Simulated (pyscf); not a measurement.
H₃Si–O–PH₂ → :HSi–O–PH₂ [singlet] + H₂ (1,1-elimination; singlet surface; H–Si, H–Si broken, H–H formed). Optimised with ωB97X-D3(BJ)/def2-SVP in PySCF. Energies in kcal/mol from the reactant's lowest minimum found.

| level | barrier | reaction energy |
|---|---|---|
| ωB97X-D3(BJ)/def2-TZVP | 72.3 | +52.7 |
| PBE/def2-TZVP | 59.4 | +46.5 |
| r²SCAN/def2-TZVP | ? | +52.3 |
| B3LYP-D3(BJ)/def2-TZVP | ? | ? |
| PBE0-D3(BJ)/def2-TZVP | 65.6 | +51.6 |
| ωB97M-D3(BJ)/def2-TZVP | 68.9 | +48.0 |

Some entries are withheld; supply them.


- r²SCAN/def2-TZVP, barrier: 64.2
- B3LYP-D3(BJ)/def2-TZVP, barrier: 67.3
- B3LYP-D3(BJ)/def2-TZVP, reaction energy: +47.9

The functionals in the table span 12.9 kcal/mol in this barrier, from PBE to ωB97X-D3(BJ)/def2-TZVP. The same reactants have a lower exit, to O=PH + SiH₄ (barrier +59.9 kcal/mol at ωB97M-D3(BJ)/def2-TZVP, against +68.9 kcal/mol here). H₃Si–O–PH₂ lies 5.7 kcal/mol over its isomer HO–SiH₂–PH₂ (electronic energy, ωB97M-D3(BJ)/def2-TZVP). :HSi–O–PH₂ [singlet] lies 16.3 kcal/mol over its isomer HO–SiH=PH (electronic energy, ωB97M-D3(BJ)/def2-TZVP). One saddle was located; it need not be the lowest between these sides.
